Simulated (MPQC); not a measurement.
**One shape, several levels: MgH2 (SMILES [MgH2])**

Wanted: a comparison of 6 runs (HF/STO-3G, HF/3-21G, B3LYP/6-31G*, BLYP/6-31+G*, PBE0/def2-SVP, MP2/def2-SVPD) of MgH2. 

The results are computed with MPQC 2.3.1.

10 further runs of the same task are left out: 3 that didn't finish, 7 set aside as unsound or not needed.

## (1) The structure to begin with

MgH2 has 3 atoms, charge 0, and is taken as a singlet. SMILES: `[MgH2]`. Geometry: a GFN2-xTB relaxation, a rough one for these elements and not checked as a minimum.

Bond lengths: Mg1–H2 1.627 Å, Mg1–H3 1.627 Å. Angles: H2–Mg1–H3 180.0°.

## (2) Energy and forces at HF/STO-3G (run 1)

Contents of input.in:

```
molecule<Molecule>: (
  symmetry = c1
  unit = angstrom
  { atoms geometry } = {
    Mg [ 0.000080 0.000010 0.000030 ]
    H  [ 0.613740 1.424960 0.489330 ]
    H  [ -0.613810 -1.424970 -0.489360 ]
  }
)
basis<GaussianBasisSet>: (
  name = "STO-3G"
  molecule = $:molecule
  basisdir = "."
  puream = yes
)
mpqc: (
  checkpoint = no
  savestate = no
  restart = no
  do_energy = yes
  do_gradient = yes
  optimize = no
  mole<CLHF>: (
    molecule = $:molecule
    basis = $:basis
    total_charge = 0
    memory = 1000000000
    print_evals = yes
    print_npa = yes
    maxiter = 120
    value_accuracy = 1e-08
    guess_wavefunction<CLHF>: (
      molecule = $:molecule
      total_charge = 0
      memory = 1000000000
      value_accuracy = 1e-3
      basis<GaussianBasisSet>: (
        name = "STO-3G"
        molecule = $:molecule
      )
    )
  )
)
```

The basis set STO-3G is read from a file made from the Basis Set Exchange's data (not shown).

Started as:

```bash
$ mpqc input.in > input.out
```

What it wrote:

```text
MPQC: Massively Parallel Quantum Chemistry
[...]
      CLSCF::init: total charge = 0
[...]
      nbasis = 11
[...]
      iter     1 energy = -197.9026009784 delta = 6.02663e-01
[...]
  LUMO is     8   A =   0.460480
  total scf energy = -198.2138200363
[...]
Value of the MolecularEnergy: -198.2138200363
  Gradient of the MolecularEnergy:
      1    0.0000249463
      2    0.0000367310
      3    0.0000159639
      4    0.0125315445
      5    0.0291043328
      6    0.0099929988
      7   -0.0125564908
      8   -0.0291410639
      9   -0.0100089627
  Function Parameters:
    value_accuracy    = 9.550854e-11 (1.000000e-08) (computed)
[...]
      symmetry = c1
[...]
```

Run time: 0.08 s. Hardware: 1 thread of Arm Neoverse V1, shared host.

## (3) Energy and gradient at HF/3-21G (run 2)

Contents of job.in:

```
% emacs should use -*- KeyVal -*- mode
molecule<Molecule>: (
  symmetry = c1
  unit = angstrom
  { atoms geometry } = {
    Mg [ 0.000080     0.000010     0.000030 ]
    H  [ 0.613740     1.424960     0.489330 ]
    H  [ -0.613810    -1.424970    -0.489360 ]
  }
)
basis<GaussianBasisSet>: (
  name = "3-21G"
  molecule = $:molecule
  basisdir = "."
  puream = yes
)
mpqc: (
  checkpoint = no
  savestate = no
  restart = no
  do_energy = yes
  do_gradient = yes
  optimize = no
  mole<CLHF>: (
    molecule = $:molecule
    basis = $:basis
    total_charge = 0
    memory = 1000000000
    print_evals = yes
    print_npa = yes
    maxiter = 120
    value_accuracy = 1e-08
    guess_wavefunction<CLHF>: (
      molecule = $:molecule
      total_charge = 0
      memory = 1000000000
      value_accuracy = 1e-3
      basis<GaussianBasisSet>: (
        name = "STO-3G"
        molecule = $:molecule
      )
    )
  )
)
```

The basis set 3-21G is read from a file made from the Basis Set Exchange's data (not shown).

Started as:

```bash
$ mpqc job.in > job.out
```

What it wrote:

```text
MPQC: Massively Parallel Quantum Chemistry
[...]
      CLSCF::init: total charge = 0
[...]
      nbasis = 11
[...]
      iter     1 energy = -197.9026009784 delta = 6.02663e-01
[...]
  LUMO is     8   A =   0.051761
  total scf energy = -199.5773549336
[...]
Value of the MolecularEnergy: -199.5773549336
  Gradient of the MolecularEnergy:
      1    0.0000148350
      2    0.0000308549
      3    0.0000111630
      4   -0.0085513481
      5   -0.0198513668
      6   -0.0068174100
      7    0.0085365130
      8    0.0198205119
      9    0.0068062469
  Function Parameters:
    value_accuracy    = 2.084411e-09 (1.000000e-08) (computed)
[...]
      symmetry = c1
[...]
```

It took 0.1 s on 1 thread of Arm Neoverse V1, shared host.

Runs 3 to 5 aren't shown in full; the table further down has their settings and results.

## (4) Energy and gradient at MP2/def2-SVPD (run 6)

Contents of mol.in:

```
molecule<Molecule>: (
  symmetry = c1
  unit = angstrom
  { atoms geometry } = {
    Mg [ 0.000080 0.000010 0.000030 ]
    H  [ 0.613740 1.424960 0.489330 ]
    H  [ -0.613810 -1.424970 -0.489360 ]
  }
)
basis<GaussianBasisSet>: (
  name = "def2-SVPD"
  molecule = $:molecule
  basisdir = "."
  puream = yes
)
mpqc: (
  checkpoint = no
  savestate = no
  restart = no
  do_energy = yes
  do_gradient = yes
  optimize = no
  mole<MBPT2>: (
    molecule = $:molecule
    basis = $:basis
    memory = 1000000000
    method = mp
    nfzc = 1
    reference<CLHF>: (
      molecule = $:molecule
      basis = $:basis
      total_charge = 0
      memory = 1000000000
      print_evals = yes
      maxiter = 120
      value_accuracy = 1e-08
      guess_wavefunction<CLHF>: (
        molecule = $:molecule
        total_charge = 0
        memory = 1000000000
        value_accuracy = 1e-3
        basis<GaussianBasisSet>: (
          name = "MINI (Huzinaga)"
          molecule = $:molecule
        )
      )
    )
  )
)
```

The basis set def2-SVPD is read from a file made from the Basis Set Exchange's data (not shown).

Started as:

```bash
$ mpqc mol.in > mol.out
```

What it wrote:

```text
MPQC: Massively Parallel Quantum Chemistry
[...]
      CLSCF::init: total charge = 0
[...]
      nbasis = 8
[...]
      iter     1 energy = -199.4994543790 delta = 8.58545e-01
[...]
  LUMO is     8   A =   0.031667
  total scf energy = -200.6564540114
[...]
  MP2 correlation energy [au]:         -0.057606538410
  MP2 energy [au]:                   -200.714060549770
[...]
Value of the MolecularEnergy: -200.7140605498
  Gradient of the MolecularEnergy:
      1    0.0000140913
      2    0.0000285596
      3    0.0000104647
      4   -0.0064473536
      5   -0.0149663630
      6   -0.0051399035
      7    0.0064332622
      8    0.0149378034
      9    0.0051294387
[...]
        symmetry = c1
[...]
```

It took 0.87 s on 1 thread of Arm Neoverse V1, shared host.

## (5) All runs side by side

```csv
run,level,starting guess,integration grid,energy (Eh),HOMO energy (eV),LUMO energy (eV),HOMO–LUMO gap (eV),wall time
1,HF/STO-3G,STO-3G,–,-198.213820,-6.87,12.53,19.40,0.08 s
2,HF/3-21G,STO-3G,–,-199.577355,-10.24,1.41,11.65,0.1 s
3,B3LYP/6-31G* (spherical functions),3-21G,xfine,-201.243079,-7.11,-0.77,6.34,2.5 s
4,BLYP/6-31+G* (spherical functions),STO-3G,xfine,-201.216294,-6.02,-1.17,4.86,3.9 s
5,PBE0/def2-SVP,STO-3G,xfine,-201.048605,-7.26,-0.48,6.78,4.8 s
6,MP2/def2-SVPD,MINI (Huzinaga),–,-200.714061,-10.23,0.86,11.09,0.87 s
```

## (6) Outcome

| quantity | value |
| --- | --- |
| run 6: total energy | -200.71406 Eh |
| run 6: HOMO energy (Hartree–Fock orbitals) | -10.23 eV |
| run 6: LUMO energy (Hartree–Fock orbitals) | 0.86 eV |
| run 6: HOMO–LUMO gap (Hartree–Fock orbitals) | 11.09 eV |
| run 6: correlation energy (1 core orbital frozen) | -57.6 mEh |
| run 6: largest force on an atom | 0.879 eV/Å |

What this shows: Over runs 1, 2, 3, 4, 5 the HOMO–LUMO gap runs from 4.86 eV (BLYP/6-31+G*) to 19.40 eV (HF/STO-3G). The two ends differ in method and basis. Totals of different functionals can't be ranked against each other. In run 1 the basis is minimal, so the values are rough. All runs together took 12 s, the longest 4.8 s.
